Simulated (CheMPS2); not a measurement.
# A workflow on HNCO (isocyanic acid), part 2 of 4

CheMPS2 1.8.12.

### Step 3. The energy at DMRG/STO-3G (ground state) (run 3)

prepare.py reads:

```python
from pyscf import ao2mo, gto, mcscf, scf
from pyscf.tools import fcidump

geom = [
    ("N", (0.505000, -0.390800, -0.422600)),
    ("C", (-0.462300, 0.160800, 0.046400)),
    ("O", (-1.461800, 0.645200, 0.383400)),
    ("H", (1.419000, -0.415200, -0.007200)),
]
mol = gto.M(
    atom=geom,
    basis="sto-3g",
    charge=0,
    spin=0,
    verbose=4,
    max_memory=2000,
)
print("basis functions          = %d" % (mol.nao))
mf = scf.RHF(mol)
mf.conv_tol = 1e-10
mf.max_cycle = 200
mf.kernel()
if not mf.converged:
    mf = mf.newton().run(mf.mo_coeff, mf.mo_occ)
print(f"E(SCF)                   = {mf.e_tot:.10f}")
cas = mcscf.CASCI(mf, 13, 16)
h1, ecore = cas.get_h1eff()
fcidump.from_integrals("FCIDUMP", h1, cas.get_h2eff(), 13, 16, nuc=ecore, ms=0)
```

chemps2.input reads:

```
FCIDUMP = FCIDUMP
GROUP = 0
MULTIPLICITY = 1
NELECTRONS = 16
IRREP = 0
EXCITATION = 0
SWEEP_STATES = 10, 20, 20
SWEEP_ENERGY_CONV = 1e-04, 1e-04, 1e-06
SWEEP_MAX_SWEEPS = 3, 4, 6
SWEEP_NOISE_PREFAC = 0.05, 0.005, 0.0
SWEEP_DVDSON_RTOL = 1e-04, 1e-04, 1e-05
NOCC = 0
NACT = 13
NVIR = 0
MOLCAS_FIEDLER = TRUE
PRINT_CORR = TRUE
TMP_FOLDER = .
```

On the command line:

```console
$ python prepare.py && chemps2 --file=chemps2.input
```

Output:

```text
$ python prepare.py

[INPUT] verbose = 4
[INPUT] num. atoms = 4
[INPUT] num. electrons = 22
[INPUT] charge = 0
[INPUT] spin (= nelec alpha-beta = 2S) = 0
[INPUT] symmetry False subgroup None
[INPUT] Mole.unit = angstrom
[INPUT] Symbol           X                Y                Z      unit          X                Y                Z       unit  Magmom
[INPUT]  1 N      0.505000000000  -0.390800000000  -0.422600000000 AA    0.954311692905  -0.738504969480  -0.798598260241 Bohr   0.0
[INPUT]  2 C     -0.462300000000   0.160800000000   0.046400000000 AA   -0.873620387386   0.303867960830   0.087683292180 Bohr   0.0
[INPUT]  3 O     -1.461800000000   0.645200000000   0.383400000000 AA   -2.762401648889   1.219251295569   0.724520996158 Bohr   0.0
[INPUT]  4 H      1.419000000000  -0.415200000000  -0.007200000000 AA    2.681521370758  -0.784614286919  -0.013606028097 Bohr   0.0

nuclear repulsion = 59.4805940974794
number of shells = 10
number of NR pGTOs = 48
number of NR cGTOs = 16
basis = sto-3g
ecp = {}
CPU time:         0.41
basis functions          = 16

******** <class 'pyscf.scf.hf.RHF'> ********
method = RHF
initial guess = minao
damping factor = 0
level_shift factor = 0
DIIS = <class 'pyscf.scf.diis.CDIIS'>
diis_start_cycle = 1
diis_space = 8
diis_damp = 0
SCF conv_tol = 1e-10
SCF conv_tol_grad = None
SCF max_cycles = 200
direct_scf = True
direct_scf_tol = 1e-13
chkfile to save SCF result = tmp1oppz34f
max_memory 2000 MB (current use 105 MB)
Set gradient conv threshold to 1e-05
Initial guess from minao.
init E= -166.28508984532
  HOMO = -0.274420581234944  LUMO = 0.198390083402789  gap/eV = 12.86583
cycle= 1 E= -165.390144797082  delta_E= 0.895  |g|= 0.613  |ddm|= 3.03
  HOMO = -0.29294528787264  LUMO = 0.26641387662631  gap/eV = 15.22094
cycle= 2 E= -165.464147364556  delta_E= -0.074  |g|= 0.362  |ddm|= 1.03
  HOMO = -0.329658883250777  LUMO = 0.289628268013419  gap/eV = 16.85166
cycle= 3 E= -165.496892275143  delta_E= -0.0327  |g|= 0.0584  |ddm|= 0.412
  HOMO = -0.336133633457371  LUMO = 0.294308926233215  gap/eV = 17.15522
cycle= 4 E= -165.497982232062  delta_E= -0.00109  |g|= 0.02  |ddm|= 0.0904
  HOMO = -0.336175775927789  LUMO = 0.294251763477727  gap/eV = 17.15481
cycle= 5 E= -165.498201534618  delta_E= -0.000219  |g|= 0.00603  |ddm|= 0.0387
  HOMO = -0.336419866688512  LUMO = 0.294385175484896  gap/eV = 17.16508
cycle= 6 E= -165.498263770331  delta_E= -6.22e-05  |g|= 0.00226  |ddm|= 0.0281
  HOMO = -0.336727668744903  LUMO = 0.294942929755957  gap/eV = 17.18863
cycle= 7 E= -165.498274305648  delta_E= -1.05e-05  |g|= 0.000492  |ddm|= 0.0149
  HOMO = -0.336764437898555  LUMO = 0.294887410487419  gap/eV = 17.18812
cycle= 8 E= -165.498274647417  delta_E= -3.42e-07  |g|= 8.43e-05  |ddm|= 0.00274
  HOMO = -0.336756674697798  LUMO = 0.294902665657554  gap/eV = 17.18833
cycle= 9 E= -165.498274653496  delta_E= -6.08e-09  |g|= 2.09e-05  |ddm|= 0.000292
  HOMO = -0.336753584298065  LUMO = 0.29490035692682  gap/eV = 17.18818
cycle= 10 E= -165.498274653915  delta_E= -4.18e-10  |g|= 3.46e-06  |ddm|= 8.46e-05
  HOMO = -0.336752995477421  LUMO = 0.294900948284316  gap/eV = 17.18818
cycle= 11 E= -165.498274653925  delta_E= -9.81e-12  |g|= 8.6e-07  |ddm|= 1.4e-05
  HOMO = -0.336752971939235  LUMO = 0.294900978526514  gap/eV = 17.18818
Extra cycle  E= -165.498274653925  delta_E= -8.53e-14  |g|= 4.29e-07  |ddm|= 1.4e-06
converged SCF energy = -165.498274653925
E(SCF)                   = -165.4982746539

$ chemps2 --file=chemps2.input

Running chemps2 version 1.8.12 () with the following options:

   FCIDUMP            = FCIDUMP
   GROUP              = c1
   MULTIPLICITY       = 1
   NELECTRONS         = 16
   IRREP              = A
   EXCITATION         = 0
   SWEEP_STATES       = [ 10 ; 20 ; 20 ]
   SWEEP_ENERGY_CONV  = [ 0.0001 ; 0.0001 ; 1e-06 ]
   SWEEP_MAX_SWEEPS   = [ 3 ; 4 ; 6 ]
   SWEEP_NOISE_PREFAC = [ 0.05 ; 0.005 ; 0 ]
   SWEEP_DVDSON_RTOL  = [ 0.0001 ; 0.0001 ; 1e-05 ]
   NOCC               = [ 0 ]
   NACT               = [ 13 ]
   NVIR               = [ 0 ]
   MOLCAS_2RDM        =
   MOLCAS_3RDM        =
   MOLCAS_F4RDM       =
   MOLCAS_FOCK        =
   MOLCAS_FIEDLER     = TRUE
   MOLCAS_MPS         = FALSE
   MOLCAS_STATE_AVG   = FALSE
   PRINT_CORR         = TRUE
   TMP_FOLDER         = .

CheMPS2::Hamiltonian : Reading FCIDUMP file FCIDUMP
CheMPS2::Hamiltonian : Finished reading FCIDUMP file FCIDUMP
   EdmistonRuedenberg::FiedlerGlobal : Cost function at start = 197.930428723086
   EdmistonRuedenberg::FiedlerGlobal : Cost function at end   = 135.543741209652
   EdmistonRuedenberg::FiedlerGlobal : Reordering = [ 8, 6, 5, 11, 2, 12, 3, 10, 1, 0, 7, 9, 4 ].

   CheMPS2: a spin-adapted implementation of DMRG for ab initio quantum chemistry

   Stats: nIt(DAVIDSON) = 16
Energy at sites (11, 12) is -159.940121640496
   Stats: nIt(DAVIDSON) = 14
Energy at sites (10, 11) is -160.25210561068
   Stats: nIt(DAVIDSON) = 20
Energy at sites (9, 10) is -161.235816291312
   Stats: nIt(DAVIDSON) = 15
Energy at sites (8, 9) is -162.497856397337
   Stats: nIt(DAVIDSON) = 7
Energy at sites (7, 8) is -162.76512237063
   Stats: nIt(DAVIDSON) = 6
Energy at sites (6, 7) is -162.794153755095
   Stats: nIt(DAVIDSON) = 9
Energy at sites (5, 6) is -163.562821629066
[... 11 lines left out ...]
***     Minimum energy           = -164.977325768544
***     Maximum discarded weight = 0
[... 26 lines left out ...]
***     Minimum energy           = -165.051549786636
***     Maximum discarded weight = 0.000710785458127432
[... 6 lines left out ...]
***     Minimum energy           = -165.482193896061
***     Maximum discarded weight = 0.000386081031080683
[... 5 lines left out ...]
***     Minimum energy           = -165.64476677994
***     Maximum discarded weight = 0.000425234364214087
[... 6 lines left out ...]
***     Minimum energy           = -165.667687120339
***     Maximum discarded weight = 0.000611017251672754
[... 5 lines left out ...]
***     Minimum energy           = -165.668707266699
***     Maximum discarded weight = 0.000611369113575284
[... 7 lines left out ...]
***     Maximum discarded weight during the last sweep     = 0.000611369113575284
[... 5 lines left out ...]
***     Minimum energy           = -165.686259877958
***     Maximum discarded weight = 0.000117904120991861
[... 5 lines left out ...]
***     Minimum energy           = -165.695854990002
***     Maximum discarded weight = 0.000436039344688528
[... 6 lines left out ...]
***     Minimum energy           = -165.699598832256
***     Maximum discarded weight = 0.000581973303724468
[... 5 lines left out ...]
***     Minimum energy           = -165.700400834855
***     Maximum discarded weight = 0.000581920946855235
[... 6 lines left out ...]
***     Minimum energy           = -165.701101100382
***     Maximum discarded weight = 0.000570600707283358
[... 5 lines left out ...]
***     Minimum energy           = -165.701102735516
***     Maximum discarded weight = 0.000569919231832939
[... 6 lines left out ...]
***     Minimum energy           = -165.701162441663
***     Maximum discarded weight = 0.000567700132667426
[... 5 lines left out ...]
***     Minimum energy           = -165.701162126863
***     Maximum discarded weight = 0.000567345564567464
[... 7 lines left out ...]
***     Maximum discarded weight during the last sweep     = 0.000567345564567464
[... 5 lines left out ...]
***     Minimum energy           = -165.701172864726
***     Maximum discarded weight = 0.000566885609668386
[... 5 lines left out ...]
***     Minimum energy           = -165.701172652045
***     Maximum discarded weight = 0.000566760421823774
[... 6 lines left out ...]
***     Minimum energy           = -165.701175147122
***     Maximum discarded weight = 0.000566655120044573
[... 5 lines left out ...]
***     Minimum energy           = -165.701175062851
***     Maximum discarded weight = 0.000566606987436707
[... 6 lines left out ...]
***     Minimum energy           = -165.701175793764
***     Maximum discarded weight = 0.00056658770183521
[... 5 lines left out ...]
***     Minimum energy           = -165.701175757262
***     Maximum discarded weight = 0.000566568285712229
[... 6 lines left out ...]
***     Minimum energy encountered during the last sweep   = -165.701175757262
***     Maximum discarded weight during the last sweep     = 0.000566568285712229
******************************************************************
********************************************
***  2-RDM and Correlations calculation  ***
********************************************
   N(N-1)                     = 240
   Double trace of DMRG 2-RDM = 240
   Econst + 0.5 * trace(2DM-A * Ham) = -165.699713203434
   NOON of irrep A = [ 1.99815581717289 , 1.99043021077241 , 1.98197047071203 , 1.97819436716387 , 1.97379472588505 , 1.97147859007551 , 1.94018885090883 , 1.93914531647243 , 0.086345513277692 , 0.08505725354018 , 0.0288560336669666 , 0.0164478057683671 , 0.00993504458378479 ].
   Single-orbital entropies (Hamiltonian index order is used!) = [ 0.0415740982475147 , 0.0633672231466897 , 0.091773204438168 , 0.0975882455966225 , 0.136443503878801 , 0.156741642218945 , 0.226579243809106 , 0.23651076218665 , 0.31235667255544 , 0.318936744123958 , 0.139467866728932 , 0.102910738588396 , 0.0634385938691352 ].
   Idistance(0) = 1.50754375152222
   Idistance(1) = 5.27139506720281
   Idistance(2) = 36.2211510071941
***************************************************
***  Timing information 2-RDM and Correlations  ***
***************************************************
***     Elapsed wall time        = 0.102524 seconds
***************************************************
--------------------------------------------------------
Spin correlation function = 4 * ( < S_i^z S_j^z > - < S_i^z > * < S_j^z > )
Hamiltonian index order is used!

   Columns 1 to 8

    0.005016   -0.000101   -0.000173   -0.000621   -0.001147   -0.000739   -0.000171   -0.000288
   -0.000101    0.008345   -0.001224   -0.000290   -0.000873   -0.000711   -0.000423   -0.002046
   -0.000173   -0.001224    0.010143   -0.000905   -0.000881   -0.001530   -0.000924   -0.000503
[... 9 lines of this table left out ...]
   -0.000916   -0.001123   -0.000888   -0.001989    0.000589   -0.000275   -0.000392    0.000188

   Columns 9 to 13

    0.000404    0.000576   -0.001185   -0.000655   -0.000916
   -0.000190    0.001145   -0.002802    0.000294   -0.001123
   -0.000199    0.000564   -0.000756   -0.002724   -0.000888
[... 9 lines of this table left out ...]
   -0.000758   -0.001409   -0.001261   -0.000644    0.008880

--------------------------------------------------------
Spin-flip correlation function = < S_i^+ S_j^- > + < S_i^- S_j^+ >
Hamiltonian index order is used!

   Columns 1 to 8

    0.005016   -0.000101   -0.000173   -0.000621   -0.001147   -0.000739   -0.000171   -0.000288
   -0.000101    0.008345   -0.001224   -0.000290   -0.000873   -0.000711   -0.000423   -0.002046
   -0.000173   -0.001224    0.010143   -0.000905   -0.000881   -0.001530   -0.000924   -0.000503
[... 9 lines of this table left out ...]
   -0.000916   -0.001123   -0.000888   -0.001989    0.000589   -0.000275   -0.000392    0.000188

   Columns 9 to 13

    0.000404    0.000576   -0.001185   -0.000655   -0.000916
   -0.000190    0.001145   -0.002802    0.000294   -0.001123
   -0.000199    0.000564   -0.000756   -0.002724   -0.000888
[... 9 lines of this table left out ...]
   -0.000758   -0.001409   -0.001261   -0.000644    0.008880

--------------------------------------------------------
Density correlation function = < n_i n_j > - < n_i > * < n_j >
Hamiltonian index order is used!

   Columns 1 to 8

    0.008191    0.000034    0.000153    0.000565    0.001387    0.001100    0.000687    0.000450
    0.000034    0.013072    0.001447    0.000302    0.001033    0.000861    0.001022    0.002852
    0.000153    0.001447    0.027287    0.000841    0.001248    0.001560    0.002109    0.001532
[... 9 lines of this table left out ...]
   -0.002384   -0.002963   -0.002108   -0.003995   -0.002476   -0.002753   -0.001548   -0.001321

   Columns 9 to 13

   -0.002150   -0.002036   -0.003888   -0.002108   -0.002384
   -0.001995   -0.004269   -0.009284   -0.002112   -0.002963
   -0.008325   -0.003606   -0.006794   -0.015342   -0.002108
[... 9 lines of this table left out ...]
    0.002590    0.003042    0.001230    0.000717    0.011968

--------------------------------------------------------
Singlet diradical correlation function = < d_i,up d_j,down > + < d_i,down d_j,up > - < d_i,up > * < d_j,down > - < d_i,down > * < d_j,up >
Hamiltonian index order is used!

   Columns 1 to 8

   -0.000013    0.000082    0.000183    0.000611    0.001266    0.000943    0.000423    0.000368
    0.000082   -0.000035    0.001346    0.000315    0.000943    0.000800    0.000702    0.002317
    0.000183    0.001346   -0.000051    0.000933    0.001099    0.001626    0.001484    0.000919
[... 9 lines of this table left out ...]
    0.001156    0.001453    0.001176    0.002235    0.000857    0.001164    0.000745    0.000370

   Columns 9 to 13

    0.000706    0.000607    0.001752    0.000984    0.001156
    0.000814    0.001193    0.003987    0.000655    0.001453
    0.001686    0.001023    0.002030    0.004454    0.001176
[... 9 lines of this table left out ...]
    0.001594    0.002137    0.001277    0.000701   -0.000039

--------------------------------------------------------
Two-orbital mutual information = 0.5 * ( s1(i) + s1(j) - s2(i,j) ) * ( 1 - delta(i,j) )
Hamiltonian index order is used!

   Columns 1 to 8

    0           0.000261    0.000344    0.001370    0.002237    0.001744    0.000514    0.000392
    0.000261    0           0.002771    0.000532    0.001316    0.001842    0.001352    0.003598
    0.000344    0.002771    0           0.001597    0.001455    0.002818    0.002894    0.001146
[... 9 lines of this table left out ...]
    0.003556    0.004254    0.002571    0.006051    0.002781    0.002882    0.000922    0.000749

   Columns 9 to 13

    0.001960    0.001961    0.005262    0.002515    0.003556
    0.001477    0.004184    0.014306    0.002187    0.004254
    0.006655    0.002681    0.007146    0.023517    0.002571
[... 9 lines of this table left out ...]
    0.002475    0.002922    0.002757    0.002054    0

--------------------------------------------------------
```

Run time: 8.7 s. Hardware: 1 thread of Arm Neoverse V2, shared host; peak memory 0.1 GiB.

Runs 4 to 10 aren't shown in full; the table further down has their settings and results.

(Part 2 of 4 ends here.)
